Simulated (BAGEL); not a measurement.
**C2H6O2 (SMILES OCCO): B3LYP/6-31G(d) (density fitting with qzvpp-jkfit, spherical functions)**

Aim: the energy change on altering one bond length of C2H6O2 at B3LYP/6-31G* (density fitting with qzvpp-jkfit, spherical functions), from 2 runs. 

Program for the calculation: BAGEL 1.2.2.

2 further runs of the same task are left out: 2 set aside as unsound or not needed.

## Step 1: The system as given

C2H6O2 has 10 atoms, charge 0, and is taken as a singlet. SMILES: `OCCO`. The shape is that of a PBE0-D4/def2-TZVP optimisation. This is a higher conformer, about 11 kJ/mol above the lowest found by a separate search.

Bond lengths: O1–C2 1.411 Å, C2–C3 1.514 Å, C3–O4 1.410 Å, O1–H5 0.959 Å, C2–H6 1.098 Å, C2–H7 1.101 Å, C3–H8 1.098 Å, C3–H9 1.092 Å, O4–H10 0.960 Å. Some angles: O1–C2–C3 107.6°, C2–C3–O4 111.8°, O1–C2–H6 112.0°, O1–C2–H7 111.2°, C3–C2–H6 109.0°, C3–C2–H7 109.3°, C2–O1–H5 108.9°, C2–C3–H8 109.3°, C2–C3–H9 109.4°, O4–C3–H8 112.0°.

## Step 2: The energy at B3LYP/6-31G(d) (density fitting with qzvpp-jkfit, spherical functions)

Input file job.json:

```json
{ "bagel": [

{
  "title": "molecule",
  "basis": "6-31gs.json",
  "df_basis": "qzvpp-jkfit",
  "angstrom": true,
  "geometry": [
    { "atom": "O", "xyz": [      -1.732000,       0.054800,      -0.233100 ] },
    { "atom": "C", "xyz": [      -0.380800,       0.456800,      -0.281400 ] },
    { "atom": "C", "xyz": [       0.425300,      -0.548600,       0.513500 ] },
    { "atom": "O", "xyz": [       1.797400,      -0.224600,       0.528400 ] },
    { "atom": "H", "xyz": [      -2.268700,       0.718300,      -0.670600 ] },
    { "atom": "H", "xyz": [      -0.233000,       1.454800,       0.151200 ] },
    { "atom": "H", "xyz": [      -0.009800,       0.482600,      -1.318200 ] },
    { "atom": "H", "xyz": [       0.244000,      -1.555600,       0.116200 ] },
    { "atom": "H", "xyz": [       0.091100,      -0.540900,       1.552900 ] },
    { "atom": "H", "xyz": [       2.149700,      -0.348800,      -0.356200 ] }
  ]
},

{ "title": "ks", "xc_func": "b3lyp" },

{ "title": "print", "file": "orbitals.molden", "orbitals": true }

]}
```

The basis set 6-31G* is read from a file made from the Basis Set Exchange's data (not shown).

Command:

```console
$ BAGEL_NUM_THREADS=1 BAGEL job.json > job.out
```

Output:

```text
* using 1 threads per process

  ===============================================================
  ===============================================================

  *** Geometry ***

  { "atom" : "O", "xyz" : [     -3.273006,      0.103557,     -0.440495 ] },
  { "atom" : "C", "xyz" : [     -0.719608,      0.863227,     -0.531769 ] },
  { "atom" : "C", "xyz" : [      0.803701,     -1.036704,      0.970374 ] },
  { "atom" : "O", "xyz" : [      3.396594,     -0.424432,      0.998531 ] },
  { "atom" : "H", "xyz" : [     -4.287222,      1.357390,     -1.267250 ] },
  { "atom" : "H", "xyz" : [     -0.440306,      2.749174,      0.285727 ] },
  { "atom" : "H", "xyz" : [     -0.018519,      0.911982,     -2.491037 ] },
  { "atom" : "H", "xyz" : [      0.461093,     -2.939658,      0.219586 ] },
  { "atom" : "H", "xyz" : [      0.172154,     -1.022153,      2.934556 ] },
  { "atom" : "H", "xyz" : [      4.062344,     -0.659136,     -0.673120 ] },

  Number of auxiliary basis functions:      412

  Since a DF basis is specified, we compute 2- and 3-index integrals:
    o Being stored without compression. Storage requirement is 0.015 GB

  Number of basis functions:       68
  Number of electrons      :       34

    * METHOD: MOLECULE                             0.14

  *** Kohn-Sham DFT ***

    * Removing 19450 points whose weight is below 1.00e-10
    * Grid points: 129610

  === Nuclear Repulsion ===
   130.7136694370

       - DIIS with orbital gradients will be used.

  === KS iteration (b3lyp / 6-31gs.json) ===
      0       -205.67787942          0.14617945           0.30
      1       -198.52520129          0.16376598           0.29
      2       -210.62008313          0.17948641           0.29
      3       -224.65443837          0.10708398           0.30
      4       -227.33266867          0.08499909           0.30
      5       -230.02183923          0.02470904           0.30
      6       -230.15002261          0.01606405           0.30
      7       -230.21852738          0.00642411           0.30
      8       -230.23084727          0.00133535           0.30
      9       -230.23117494          0.00074682           0.29
     10       -230.23132998          0.00017138           0.29
     11       -230.23133913          0.00004118           0.29
     12       -230.23133932          0.00003243           0.29
     13       -230.23133966          0.00000683           0.29
     14       -230.23133967          0.00000309           0.28
     15       -230.23133968          0.00000081           0.29
     16       -230.23133968          0.00000040           0.30
     17       -230.23133968          0.00000014           0.30
     18       -230.23133968          0.00000006           0.30
     19       -230.23133968          0.00000002           0.29
     20       -230.23133968          0.00000001           0.28
     21       -230.23133968          0.00000000           0.29
    * SCF iteration converged.

    * Permanent dipole moment:
           (    0.158562,    -0.357328,     0.801157) a.u.

    * METHOD: KS                                   7.09

    * METHOD: PRINT                                0.01

  ===============================================================
```

It took 7.5 s on 1 thread of Arm Neoverse V2, shared host; peak memory 0.41 GiB.

## Step 3: The distorted shape at the same level

Input file input.json:

```json
{ "bagel" : [

{
  "title" : "molecule",
  "basis" : "6-31gs.json",
  "df_basis" : "qzvpp-jkfit",
  "angstrom" : true,
  "geometry" : [
    { "atom" : "O", "xyz" : [      -1.843291,       0.047061,       0.077916 ] },
    { "atom" : "C", "xyz" : [      -0.492091,       0.449061,       0.029616 ] },
    { "atom" : "C", "xyz" : [       0.314009,      -0.556339,       0.824516 ] },
    { "atom" : "O", "xyz" : [       1.686109,      -0.232339,       0.839416 ] },
    { "atom" : "H", "xyz" : [      -2.379991,       0.710561,      -0.359584 ] },
    { "atom" : "H", "xyz" : [      -0.344291,       1.447061,       0.462216 ] },
    { "atom" : "H", "xyz" : [      -0.009800,       0.482600,      -1.318200 ] },
    { "atom" : "H", "xyz" : [       0.132709,      -1.563339,       0.427216 ] },
    { "atom" : "H", "xyz" : [      -0.020191,      -0.548639,       1.863916 ] },
    { "atom" : "H", "xyz" : [       2.038409,      -0.356539,      -0.045184 ] }
  ]
},

{ "title" : "ks", "xc_func" : "b3lyp", "charge" : 0 },

{ "title" : "print", "file" : "orbitals.molden", "orbitals" : true }

]}
```

The basis set 6-31G* is read from a file made from the Basis Set Exchange's data (not shown).

Command:

```console
$ BAGEL_NUM_THREADS=1 BAGEL input.json > input.out
```

Output:

```text
* using 1 threads per process

  ===============================================================
  ===============================================================

  *** Geometry ***

  { "atom" : "O", "xyz" : [     -3.483315,      0.088932,      0.147240 ] },
  { "atom" : "C", "xyz" : [     -0.929917,      0.848602,      0.055966 ] },
  { "atom" : "C", "xyz" : [      0.593391,     -1.051328,      1.558109 ] },
  { "atom" : "O", "xyz" : [      3.186284,     -0.439057,      1.586266 ] },
  { "atom" : "H", "xyz" : [     -4.497531,      1.342766,     -0.679515 ] },
  { "atom" : "H", "xyz" : [     -0.650616,      2.734549,      0.873462 ] },
  { "atom" : "H", "xyz" : [     -0.018519,      0.911982,     -2.491037 ] },
  { "atom" : "H", "xyz" : [      0.250784,     -2.954283,      0.807321 ] },
  { "atom" : "H", "xyz" : [     -0.038155,     -1.036777,      3.522291 ] },
  { "atom" : "H", "xyz" : [      3.852035,     -0.673761,     -0.085385 ] },

  Number of auxiliary basis functions:      412

  Since a DF basis is specified, we compute 2- and 3-index integrals:
    o Being stored without compression. Storage requirement is 0.015 GB

  Number of basis functions:       68
  Number of electrons      :       34

    * METHOD: MOLECULE                             0.14

  *** Kohn-Sham DFT ***

    * Removing 19015 points whose weight is below 1.00e-10
    * Grid points: 130045

  === Nuclear Repulsion ===
   129.4807533848

       - DIIS with orbital gradients will be used.

  === KS iteration (b3lyp / 6-31gs.json) ===
      0       -205.42862528          0.14544802           0.30
      1       -198.38176537          0.15704618           0.29
      2       -210.24367585          0.17039717           0.28
      3       -224.50814257          0.11002003           0.29
      4       -227.29317239          0.08048756           0.29
      5       -229.93593659          0.02790792           0.29
      6       -230.06165042          0.02035218           0.29
      7       -230.18615005          0.00647677           0.29
      8       -230.19782791          0.00184336           0.29
      9       -230.19870250          0.00063942           0.29
     10       -230.19882229          0.00016860           0.29
     11       -230.19883011          0.00004040           0.29
     12       -230.19883056          0.00001203           0.29
     13       -230.19883060          0.00000555           0.29
     14       -230.19883060          0.00000093           0.29
     15       -230.19883060          0.00000031           0.29
     16       -230.19883060          0.00000014           0.29
     17       -230.19883060          0.00000004           0.29
     18       -230.19883060          0.00000001           0.29
     19       -230.19883060          0.00000000           0.29
    * SCF iteration converged.

    * Permanent dipole moment:
           (    0.272220,    -0.332234,     0.586289) a.u.

    * METHOD: KS                                   6.38

    * METHOD: PRINT                                0.01

  ===============================================================
```

It took 6.9 s on 1 thread of Arm Neoverse V2, shared host; peak memory 0.41 GiB.

## Step 4: Summary of results

At B3LYP/6-31G* (density fitting with qzvpp-jkfit, spherical functions):

| quantity | value |
| --- | --- |
| first shape: total energy | -230.23134 Eh |
| first shape: dipole moment | 2.27 D |
| first shape: HOMO energy | -7.27 eV |
| first shape: LUMO energy | 1.78 eV |
| first shape: HOMO–LUMO gap | 9.06 eV |
| distorted shape: total energy | -230.19883 Eh |
| distorted shape: dipole moment | 1.85 D |
| distorted shape: HOMO energy | -7.32 eV |
| distorted shape: LUMO energy | 1.26 eV |
| distorted shape: HOMO–LUMO gap | 8.58 eV |
| energy change with the C2–H7 bond stretched from 1.101 to 1.432 Å | 0.885 eV |

**Reading.** With the C2–H7 bond stretched from 1.101 to 1.432 Å the energy rises by 0.88 eV (85.4 kJ/mol). The first shape isn't relaxed at this level, so the change isn't measured from a minimum.
